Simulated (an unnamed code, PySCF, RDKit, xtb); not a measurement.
# C2H3FS: from the formula to a structure

Only the formula C2H3FS is given. Aim: find the structure of lowest free energy at 298.15 K, then its properties.

Plan: many cheap relaxations first (GFN2-xTB), then density-functional screening, relaxation at PBE0-D3(BJ)/def2-SVP, vibrations and a final energy. The numbers are computed, not measured.

4 further runs of the same task are left out: 4 set aside as unsound or not needed.

### 1 Candidates

All bonding patterns within simple valence rules are listed by program: one Lewis structure each, at most two rings and one unusual centre or charged pair. O–O, O–halogen and N–halogen bonds and N–N–N chains are not drawn. That gives 26 candidates.

c007 F[C@@H]1CS1; c030 C#SCF; c052 F[C@@H]1C=[SH]1; c082 C=S=CF; c095 F[SH]1C=C1; c149 F[C]CS (triplet); c188 [CH]CSF (triplet); c207 [CH][C@H](F)S; c212 C=C(F)S; c236 FCC#[SH]; c242 F[S@@]1=CC1; c283 C#S(=C)F; c443 F/C=C\S; c453 C=CSF; c535 FC1=[SH]C1; c574 [CH]CSF; c580 F[C]CS; c585 CC(F)=S; c617 F/C=C/S; c719 [CH][C@H](F)S (triplet); c726 CS#CF; c804 C=C=[SH]F; c814 CC#SF; c872 C#[SH]=CF; c892 FCC=S; c942 C=[SH]#CF.

Candidates are built by distance geometry, with a force field where one applies, in up to four conformers (letters a to d). 16 starts with atoms placed at random are added, to find patterns that the rules miss.

### 2 Search with GFN2-xTB

All 46 starts are relaxed the same way. One of them, c993 (atoms placed at random), in full:

The input, start.xyz:

```xyz
7
c993
C      1.402240     0.428670     0.725930
C      0.322990     1.992230     0.654760
F      0.090010    -0.788010     0.937570
S      1.668320    -0.801750    -0.970160
H      0.061330    -1.622700     0.587960
H      1.285870     1.160710    -0.354970
H      0.304160     0.190790     1.531200
```

Run with:

```
$ xtb start.xyz --gfn 2 --opt
```

The program printed, shortened:

```text
* xtb version 6.7.1
[...]
          :  # basis functions                  25          :
[...]
          :  # electrons                        24          :
[...]
          :  Hamiltonian                  GFN2-xTB          :
[...]
          :  net charge                          0          :
          :  unpaired electrons                  0          :
[...]
   *** convergence criteria satisfied after 27 iterations ***
[...]
   *** GEOMETRY OPTIMIZATION CONVERGED AFTER 75 ITERATIONS ***
[...]
   *** convergence criteria satisfied after 3 iterations ***
[...]
         ::                     SUMMARY                     ::
         :::::::::::::::::::::::::::::::::::::::::::::::::::::
         :: total energy             -13.707190910316 Eh    ::
         :: gradient norm              0.000367955756 Eh/a0 ::
         :: HOMO-LUMO gap              2.227415196958 eV    ::
         ::.................................................::
         :: SCC energy               -13.866886364909 Eh    ::
         :: -> isotropic ES            0.025675244213 Eh    ::
         :: -> anisotropic ES          0.000046816725 Eh    ::
         :: -> anisotropic XC          0.005951623742 Eh    ::
         :: -> dispersion             -0.002920190941 Eh    ::
         :: repulsion energy           0.159695454592 Eh    ::
         :: add. restraining           0.000000000000 Eh    ::
         :: total charge               0.000000000000 e     ::
         :::::::::::::::::::::::::::::::::::::::::::::::::::::
[...]
        12        2.0000           -0.3963255             -10.7846 (HOMO)
        13                         -0.3144695              -8.5572 (LUMO)
[...]
     #   Z          covCN         q      C6AA      α(0)
     1   6 C        1.957     0.083    28.999     8.696
     2   6 C        2.846    -0.130    31.316     9.171
     3   9 F        0.740    -0.422    13.809     4.389
     4  16 S        1.005    -0.126   144.419    20.326
     5   1 H        0.755     0.384     0.523     1.140
     6   1 H        0.926     0.105     1.736     2.061
     7   1 H        0.926     0.106     1.733     2.058
[...]
     #   Z sym  total        # sym  WBO       # sym  WBO       # sym  WBO
 ---------------------------------------------------------------------------
     1   6 C    3.922 --     4 S    1.943     2 C    1.920
     2   6 C    3.968 --     1 C    1.920     6 H    0.905     7 H    0.905
                             4 S    0.232
     3   9 F    0.823 --     5 H    0.799
     4  16 S    2.352 --     1 C    1.943     2 C    0.232
     5   1 H    0.852 --     3 F    0.799
     6   1 H    0.989 --     2 C    0.905
     7   1 H    0.989 --     2 C    0.905
 ---------------------------------------------------------------------------
[...]
molecular dipole:
                 x           y           z       tot (Debye)
 q only:        0.521       1.113      -0.288
   full:        0.806       1.368      -0.480       4.216
molecular quadrupole (traceless):
[...]
          | TOTAL ENERGY              -13.707190910316 Eh   |
          | GRADIENT NORM               0.000367955756 Eh/α |
          | HOMO-LUMO GAP               2.227415196958 eV   |
           -------------------------------------------------
[...]
```

### 3 The minima found

46 of the 46 relaxations converged; 6 ended on a minimum already found. 40 distinct structures remain, the lowest 22 here:

| label | start | SMILES after | spin | energy (kcal/mol) | note |
| --- | --- | --- | --- | --- | --- |
| c585a | drawn | CC(F)=S | singlet | 0.0 |  |
| c007a | drawn | F[C@@H]1CS1 | singlet | 2.6 |  |
| c207a | drawn | F/C=C/S | singlet | 7.1 | bonds changed |
| c443a | drawn | F/C=C\S | singlet | 7.3 |  |
| c535a | drawn | C=C(F)S | singlet | 7.7 |  |
| c892a | drawn | FCC=S | singlet | 9.8 |  |
| c071 | random | F/C=C\S | singlet | 10.3 |  |
| c892b | drawn | FCC=S | singlet | 12.4 |  |
| c453b | drawn | C=CSF | singlet | 13.9 |  |
| c453a | drawn | C=CSF | singlet | 14.8 |  |
| c814a | drawn | CC#SF | singlet | 33.3 |  |
| c993 | random | C=C=S.F | singlet | 33.6 | fell apart |
| c283a | drawn | F[S@@]1=CC1 | singlet | 45.8 | bonds changed |
| c726a | drawn | CS#CF | singlet | 46.1 |  |
| c237 | random | C#CS.F | singlet | 47.7 | fell apart |
| c853 | random | CS#CF | singlet | 48.3 |  |
| c648 | random | C#CS.F | singlet | 48.4 | fell apart |
| c236a | drawn | FCC#[SH] | singlet | 49.1 |  |
| c464 | random | FCC#[SH] | singlet | 51.1 |  |
| c082a | drawn and random | C=S=CF | singlet | 51.8 |  |
| c942a | drawn | [F][C]1[CH2][SH]1 ‡ | singlet | 56.1 | bonds changed |
| c804a | drawn | C=C=[SH]F | singlet | 56.4 |  |

‡ marks the bonded skeleton alone, with all bonds drawn single: no Lewis structure was assigned that passes a check against the bond lengths.

GFN2-xTB has no spin polarisation, so it can't rank spin states and is rough for open shells.

### 4 Second filter: single points

A choice of the minima (the low ones first, few conformers of a pattern, up to a cap) and the lowest that fell apart get a single point at r2SCAN-D4/def2-SVP on the tight-binding geometry, and one at HF/STO-3G for comparison. The lowest singlets are also tried as triplets at the same geometry (label ending in t). The first, c585a:

The input, input.yaml:

```yaml
crystal:
  periodic: [false, false, false]
  atoms:
    - {symbol: C, position_ang: [-2.629280, 0.435146, -1.312161]}
    - {symbol: C, position_ang: [-1.563487, 1.454112, -1.152136]}
    - {symbol: F, position_ang: [-0.690120, 1.161681, -0.177023]}
    - {symbol: S, position_ang: [-1.382210, 2.805877, -2.005000]}
    - {symbol: H, position_ang: [-2.608844, 0.036210, -2.325872]}
    - {symbol: H, position_ang: [-2.497217, -0.373964, -0.597515]}
    - {symbol: H, position_ang: [-3.605522, 0.896791, -1.166953]}
basis:
  gaussian:
    orbitals: def2-SVP
hamiltonian:
  xc: r2scan
  dispersion: d4
scf:
  lower_state_search: "off"
```

Run with:

```
$ dft run input.yaml --threads 1 --pin off --max-ram 2610MiB --events-out events.jsonl --progress --plain --runs-dir runs
```

The program printed, shortened:

```text
Warning: RAYON_NUM_THREADS=1 ignored (pool sized by the plan → 1); use --threads N
Functional definition: r2SCAN
  name "r2SCAN"
[...]
843 factors; their error is unknown
[...]
mean field -15664.44729881 eV, -575.6578204877 hartree, gradient 9.0e-6 eV, S^2 0.000000; 0 other end points of the search recorded, 0 dependent functions left out
reference -15664.44730504 eV, -575.6578207163 hartree; 20, 20 occupied and 55, 55 virtual orbitals, 843 factors
Total energy: -15664.47556232 eV, -575.6588591522 hartree
Checks for a lower state left out: stability, starts, cluster_reference, orbital_swaps, neighbouring_geometries, increment
```

Run time: 0.9 s. Hardware: 1 thread of Intel Xeon 6975P-C (Granite Rapids), shared host.

Relative energies in kcal/mol, each column from its lowest structure that stays in one piece:

| label | SMILES | spin | GFN2-xTB | HF/STO-3G | r2SCAN-D4/def2-SVP |
| --- | --- | --- | --- | --- | --- |
| c585a | CC(F)=S | singlet | 0.0 | 0.0 | 0.0 |
| c007a | F[C@@H]1CS1 | singlet | 2.6 | 0.5 | 11.7 |
| c443a | F/C=C\S | singlet | 7.3 | 8.9 | 12.6 |
| c535a | C=C(F)S | singlet | 7.7 | 7.5 | 13.1 |
| c071 | F/C=C\S | singlet | 10.3 | 10.3 | 14.2 |
| c207a | F/C=C/S | singlet | 7.1 | 10.3 | 15.9 |
| c892b | FCC=S | singlet | 12.4 | 17.2 | 16.4 |
| c892a | FCC=S | singlet | 9.8 | 18.6 | 16.6 |
| c993 | C=C=S.F | singlet | 33.6 | 66.7 | 28.0 |
| c453b | C=CSF | singlet | 13.9 | 27.2 | 32.5 |
| c453a | C=CSF | singlet | 14.8 | 27.2 | 34.7 |
| c585at | CC(F)=S | triplet | – | – | 64.8 |
| c443at | F/C=C\S | triplet | – | – | 102.4 |
| c007at | F[C@@H]1CS1 | triplet | – | – | 124.7 |

### 5 Third filter: density-functional geometries

6 candidates are relaxed at PBE0-D3(BJ)/def2-SVP (chosen among the lowest in one piece). The first, c585a:

Edit input.yaml of step 4 so:

```diff
@@ -14,5 +14,7 @@
 hamiltonian:
-  xc: r2scan
-  dispersion: d4
+  xc: pbe0
+  dispersion: d3bj
 scf:
   lower_state_search: "off"
+relax:
+  f_tol: 0.003
```

Run with:

```
$ dft run input.yaml --threads 1 --pin off --max-ram 2610MiB --events-out events.jsonl --progress --plain --runs-dir runs
```

The program printed, shortened:

```text
Warning: RAYON_NUM_THREADS=1 ignored (pool sized by the plan → 1); use --threads N
[...]
Functional definition: PBE0
  name "PBE0"
[...]
808 factors; integrals over basis functions are off by at most 2.9e-4 eV
[...]
mean field -15658.66462509 eV, -575.4453111478 hartree, gradient 2.6e-6 eV, S^2 0.000000; 0 other end points of the search recorded, 0 dependent functions left out
[...]
reference -15658.66464222 eV, -575.4453117776 hartree; 20, 20 occupied and 55, 55 virtual orbitals, 808 factors
relax step   1: F+E_penalty+E_count = -15658.77260156 eV  Δ(F+E_penalty+E_count) = +0.000e0 eV  max|allowed force component| = 5.487e-1 eV/Å  Δτ_max = 0.0000 Å  (14 SCF iters, accepted)
[...]
relax step   6: F+E_penalty+E_count = -15658.78862414 eV  Δ(F+E_penalty+E_count) = -2.097e-4 eV  max|allowed force component| = 1.441e-3 eV/Å  Δτ_max = 0.0044 Å  (15 SCF iters, accepted)
[...]
relax step  23: F+E_penalty+E_count = -15658.84620479 eV  Δ(F+E_penalty+E_count) = -1.166e-4 eV  max|allowed force component| = 1.533e-3 eV/Å  Δτ_max = 0.0022 Å  (16 SCF iters, accepted)
Total energy: -15658.84622263 eV, -575.4519847344 hartree
Atom 0 at    -2.615794     0.431844    -1.338579 Å, force     0.000419     0.000497     0.000779 eV/Å
Atom 1 at    -1.584159     1.487012    -1.161731 Å, force    -0.001484    -0.001533     0.000361 eV/Å
Atom 2 at    -1.195946     1.546244     0.109941 Å, force     0.000118     0.000153    -0.000273 eV/Å
Atom 3 at    -0.956235     2.470079    -2.269260 Å, force     0.000424     0.000384    -0.000309 eV/Å
Atom 4 at    -2.945153     0.370835    -2.380382 Å, force     0.000094     0.000218    -0.000731 eV/Å
Atom 5 at    -2.204637    -0.538222    -1.014323 Å, force     0.000144     0.000304     0.000067 eV/Å
Atom 6 at    -3.474755     0.648061    -0.682327 Å, force     0.000285    -0.000023     0.000106 eV/Å
Dipole moment:    -0.345321    -0.383080     0.047430 e Å
Checks for a lower state left out: stability, starts, cluster_reference, orbital_swaps, neighbouring_geometries, increment
```

Wall time 25 s (1 thread of Intel Xeon 6975P-C (Granite Rapids), shared host).

Energy change by step (eV): 0.0000, -0.0140, -0.0158, -0.0158, -0.0150, -0.0160, -0.0160, -0.0160, -0.0160, -0.0021, -0.0172, -0.0186, -0.0185, -0.0204, -0.0269, -0.0363, -0.0627, -0.0717, 0.0000, -0.0731, -0.0735, -0.0707, -0.0736.

After the run. Bond lengths: C1–C2 1.486 Å, C2–F3 1.331 Å, C2–S4 1.609 Å, C1–H5 1.094 Å, C1–H6 1.102 Å, C1–H7 1.102 Å. Angles: C1–C2–F3 110.3°, C1–C2–S4 128.5°, F3–C2–S4 121.1°, C2–C1–H5 111.2°, C2–C1–H6 109.3°, C2–C1–H7 109.3°, H5–C1–H6 110.1°, H5–C1–H7 110.1°, H6–C1–H7 106.7°.

### 6 After refinement

| label | spin | r2SCAN-D4/def2-SVP (kcal/mol) | PBE0-D3(BJ)/def2-SVP, relaxed (kcal/mol) | time |
| --- | --- | --- | --- | --- |
| c585a | singlet | 0.0 | 0.0 | 25 s |
| c007a | singlet | 11.7 | 10.0 | 6.9 s |
| c443a | singlet | 12.6 | 12.4 | 7.5 s |
| c535a | singlet | 13.1 | 12.7 | 14 s |
| c071 | singlet | 14.2 | 13.9 | 6.3 s |
| c207a | singlet | 15.9 | 15.2 | 6.6 s |

c585a: Bond lengths: C1–C2 1.486 Å, C2–F3 1.331 Å, C2–S4 1.609 Å, C1–H5 1.094 Å, C1–H6 1.102 Å, C1–H7 1.102 Å. Angles: C1–C2–F3 110.3°, C1–C2–S4 128.5°, F3–C2–S4 121.1°, C2–C1–H5 111.2°, C2–C1–H6 109.3°, C2–C1–H7 109.3°, H5–C1–H6 110.1°, H5–C1–H7 110.1°, H6–C1–H7 106.7°.

c007a: Bond lengths: C1–C2 1.471 Å, C1–F3 1.346 Å, C1–S4 1.796 Å, C2–S4 1.818 Å, C1–H5 1.097 Å, C2–H6 1.096 Å, C2–H7 1.095 Å. Some angles: C1–C2–S4 65.2°, C2–C1–F3 117.7°, C2–C1–S4 66.8°, F3–C1–S4 118.2°, C1–S4–C2 48.0°, C1–C2–H6 119.3°, C1–C2–H7 116.0°, S4–C2–H6 116.6°, S4–C2–H7 115.3°, C2–C1–H5 120.3°.

c443a: Bond lengths: C1–C2 1.333 Å, C1–F3 1.335 Å, C2–S4 1.750 Å, C1–H5 1.092 Å, C2–H6 1.092 Å, S4–H7 1.350 Å. Angles: C1–C2–S4 126.8°, C2–C1–F3 122.0°, C1–C2–H6 118.4°, S4–C2–H6 114.7°, C2–C1–H5 124.4°, F3–C1–H5 113.6°, C2–S4–H7 95.8°.

c535a: Bond lengths: C1–C2 1.331 Å, C1–F3 1.332 Å, C1–S4 1.760 Å, S4–H5 1.352 Å, C2–H6 1.091 Å, C2–H7 1.089 Å. Angles: C2–C1–F3 121.3°, C2–C1–S4 124.5°, F3–C1–S4 114.0°, C1–C2–H6 119.8°, C1–C2–H7 120.4°, C1–S4–H5 95.3°, H6–C2–H7 119.8°.

### 7 Vibrations and thermal terms

The lowest few in one piece go on as finalists (c535a, c071, c207a drop out). Harmonic vibrations at PBE0-D3(BJ)/def2-SVP test each finalist and give the zero-point energy and the thermal terms. The first, c585a:

The input, input.yaml:

```yaml
crystal:
  periodic: [false, false, false]
  atoms:
    - symbol: C
      position_ang: [-2.615794, 0.431844, -1.338579]
    - symbol: C
      position_ang: [-1.584159, 1.487012, -1.161731]
    - symbol: F
      position_ang: [-1.195946, 1.546244, 0.109941]
    - symbol: S
      position_ang: [-0.956235, 2.470079, -2.269260]
    - symbol: H
      position_ang: [-2.945153, 0.370835, -2.380382]
    - symbol: H
      position_ang: [-2.204637, -0.538222, -1.014323]
    - symbol: H
      position_ang: [-3.474755, 0.648061, -0.682327]
basis:
  gaussian:
    orbitals: def2-SVP
scf:
  lower_state_search: "off"
phonons: {}
hamiltonian:
  xc: pbe0
  dispersion: d3bj
```

Run with:

```
$ dft run input.yaml --threads 1 --pin off --max-ram 2610MiB --events-out events.jsonl --progress --plain --runs-dir runs
```

The program printed, shortened:

```text
Warning: RAYON_NUM_THREADS=1 ignored (pool sized by the plan → 1); use --threads N
[... 2 set-up lines as earlier in the session ...]
[...]
806 factors; integrals over basis functions are off by at most 3.0e-4 eV
[...]
mean field -15658.73862280 eV, -575.4480305136 hartree, gradient 2.8e-6 eV, S^2 0.000000; 0 other end points of the search recorded, 0 dependent functions left out
[...]
reference -15658.73864049 eV, -575.4480311636 hartree; 20, 20 occupied and 55, 55 virtual orbitals, 806 factors
[...]
806 factors; integrals over basis functions are off by at most 3.0e-4 eV
mean field -15658.73845921 eV, -575.4480245018 hartree, gradient 2.1e-6 eV, S^2 0.000000; 0 other end points of the search recorded, 0 dependent functions left out
[...]
reference -15658.73847690 eV, -575.4480251518 hartree; 20, 20 occupied and 55, 55 virtual orbitals, 806 factors
[...]
806 factors; integrals over basis functions are off by at most 3.0e-4 eV
[...]
Total energy: -15658.84622844 eV, -575.4519849479 hartree
Atom 0 at    -2.615794     0.431844    -1.338579 Å, force     0.000518     0.000600     0.000793 eV/Å
Atom 1 at    -1.584159     1.487012    -1.161731 Å, force    -0.001549    -0.001517     0.000118 eV/Å
Atom 2 at    -1.195946     1.546244     0.109941 Å, force     0.000185     0.000132    -0.000045 eV/Å
Atom 3 at    -0.956235     2.470079    -2.269260 Å, force     0.000379     0.000346    -0.000306 eV/Å
Atom 4 at    -2.945153     0.370835    -2.380382 Å, force     0.000094     0.000216    -0.000743 eV/Å
Atom 5 at    -2.204637    -0.538222    -1.014323 Å, force     0.000129     0.000262     0.000085 eV/Å
Atom 6 at    -3.474755     0.648061    -0.682327 Å, force     0.000244    -0.000039     0.000098 eV/Å
Dipole moment:    -0.345322    -0.383080     0.047432 e Å
Vibrations: 146.40 374.22 466.84 505.27 760.50 987.33 1007.74 1239.71 1334.61 1382.50 1437.11 1454.87 3059.93 3142.03 3223.25 cm⁻¹, zero-point energy 1.272222 eV
Checks for a lower state left out: stability, starts, cluster_reference, orbital_swaps, neighbouring_geometries, increment
```

Wall time 38 s (1 thread of Intel Xeon 6975P-C (Granite Rapids), shared host).

### 8 Zero-point energy and free-energy terms

At 298.15 K and 1 atm, ideal gas, rigid rotor and harmonic oscillator:

| label | SMILES | spin | point group | lowest mode (cm⁻¹) | zero-point (kcal/mol) | G − E (kcal/mol) |
| --- | --- | --- | --- | --- | --- | --- |
| c585a | CC(F)=S | singlet | Cs | 146 | 29.3 | 12.0 |
| c007a | F[C@@H]1CS1 | singlet | C1 | 361 | 29.9 | 12.7 |
| c443a | F/C=C\S | singlet | Cs | 202 | 28.0 | 10.6 |

Chiral structures get −RT ln 2 for their mirror image.

### 9 Last filter: a higher level

Each finalist gets a single point at CCSD(T)/def2-TZVP.

c585a, CCSD(T)/def2-TZVP:

The input, input.yaml:

```yaml
crystal:
  periodic: [false, false, false]
  atoms:
    - {symbol: C, position_ang: [-2.615794, 0.431844, -1.338579]}
    - {symbol: C, position_ang: [-1.584159, 1.487012, -1.161731]}
    - {symbol: F, position_ang: [-1.195946, 1.546244, 0.109941]}
    - {symbol: S, position_ang: [-0.956235, 2.470079, -2.269260]}
    - {symbol: H, position_ang: [-2.945153, 0.370835, -2.380382]}
    - {symbol: H, position_ang: [-2.204637, -0.538222, -1.014323]}
    - {symbol: H, position_ang: [-3.474755, 0.648061, -0.682327]}
basis:
  gaussian:
    orbitals: def2-TZVP
correlation:
  method: ccsd_t
  frozen_orbitals: {H: 0, C: 1, F: 1, S: 5}
```

Run with:

```
$ dft run input.yaml --threads 1 --pin off --max-ram 2610MiB --events-out events.jsonl --progress --plain --runs-dir runs
```

The program printed, shortened:

```text
Warning: RAYON_NUM_THREADS=1 ignored (pool sized by the plan → 1); use --threads N
Functional definition: HF
  name "HF"
[...]
981 factors; integrals over basis functions are off by at most 1.2e-3 eV
[...]
mean field -15633.39918337 eV, -574.5168232904 hartree, gradient 1.3e-6 eV, S^2 0.000000; 0 other end points of the search recorded, 0 dependent functions left out; unrestricted orbitals would lower it
8 core orbitals not correlated: weight in the atoms' cores, before any rotation towards them, 1.000 or more for the frozen orbitals, at most 0.000 for the correlated occupied ones
reference -15633.39918337 eV, -574.5168232904 hartree; 12, 12 occupied and 128, 128 virtual orbitals, 981 factors
second order -20.10000676 eV of doubles, -0.00000000 eV of singles
cycle   1  -20.23662483 eV  change   -1.4e-1 eV  update   1.1e-1
[...]
cycle  10  -20.88686376 eV  change    1.8e-6 eV  update   2.1e-5
perturbative correction -0.91604450 eV, -0.0336640143 hartree
Total energy: -15655.20209163 eV, -575.3180653901 hartree
```

Wall time 15 s (1 thread of Intel Xeon 6975P-C (Granite Rapids), shared host); peak memory 1.1 GiB.

### 10 c007a at CCSD(T)/def2-TZVP

The input, input.yaml:

```yaml
crystal:
  periodic: [false, false, false]
  atoms:
    - {symbol: C, position_ang: [-2.753915, 0.616696, -1.105570]}
    - {symbol: C, position_ang: [-1.497727, 1.261715, -1.517275]}
    - {symbol: F, position_ang: [-2.697969, -0.670755, -0.717467]}
    - {symbol: S, position_ang: [-2.194199, 1.876226, 0.046059]}
    - {symbol: H, position_ang: [-3.686930, 0.828806, -1.641201]}
    - {symbol: H, position_ang: [-1.504118, 1.956427, -2.364305]}
    - {symbol: H, position_ang: [-0.591269, 0.654515, -1.419127]}
basis:
  gaussian:
    orbitals: def2-TZVP
correlation:
  method: ccsd_t
  frozen_orbitals: {H: 0, C: 1, F: 1, S: 5}
```

Run with:

```
$ dft run input.yaml --threads 1 --pin off --max-ram 2610MiB --events-out events.jsonl --progress --plain --runs-dir runs
```

The program printed, shortened:

```text
Warning: RAYON_NUM_THREADS=1 ignored (pool sized by the plan → 1); use --threads N
[... 2 set-up lines as earlier in the session ...]
[...]
982 factors; integrals over basis functions are off by at most 1.2e-3 eV
[...]
mean field -15632.86274179 eV, -574.4971094257 hartree, gradient 5.8e-6 eV, S^2 0.000000; 0 other end points of the search recorded, 0 dependent functions left out
8 core orbitals not correlated: weight in the atoms' cores, before any rotation towards them, 1.000 or more for the frozen orbitals, at most 0.000 for the correlated occupied ones
reference -15632.86274179 eV, -574.4971094257 hartree; 12, 12 occupied and 128, 128 virtual orbitals, 982 factors
second order -20.19512152 eV of doubles, -0.00000000 eV of singles
cycle   1  -20.36552502 eV  change   -1.7e-1 eV  update   9.7e-2
[...]
cycle   9  -20.95404906 eV  change   -1.7e-5 eV  update   2.7e-5
perturbative correction -0.88730532 eV, -0.0326078690 hartree
Total energy: -15654.70409617 eV, -575.2997643947 hartree
```

It took 14 s on 1 thread of Intel Xeon 6975P-C (Granite Rapids), shared host; peak memory 1.1 GiB.

For c585a the log finds that unrestricted Hartree-Fock orbitals lie lower, a sign to watch the closed-shell reference there.

(Continued in part 2 of 2.)
